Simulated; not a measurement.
The input, for the program:

```yaml
crystal:
  periodic: [false, false, false]
  atoms:
    - {symbol: O, position_ang: [0.000000, 0.000000, 0.000000]}
    - {symbol: Na, position_ang: [0.000000, 0.000000, 2.517400]}
basis:
  gaussian: {orbitals: def2-mTZVP, fitting: {mean_field: def2-universal-jkfit}}
total_charge: 1
magnetization: {spin_polarized: false, initial_magnetization: 2}
hamiltonian: {xc: {name: PBE}}
correlation: {method: sc_nevpt2, electrons: outside_noble_gas}
scf: {omitted_lower_state_checks: [cluster_reference]}
```

```sh
$ dft run in.yaml --threads 1 --pin off --events-out ev --progress --plain --max-ram 2393MiB
```

**Question.** One thing in this input was set wrong on purpose, beside settings that are merely unusual. What is the gravest fault, and what does the program do?

**Answer.** Method needs an active space. How the run ends: refused.
```
Error: this correlation method needs an active space: name one as the reference
```

The CCSD(T)/def2-mTZVP run behind this (2 atoms in its input) lasted 0.03 s of wall time on one thread of Arm Neoverse V1. The host was shared with other jobs. The program was a development build.
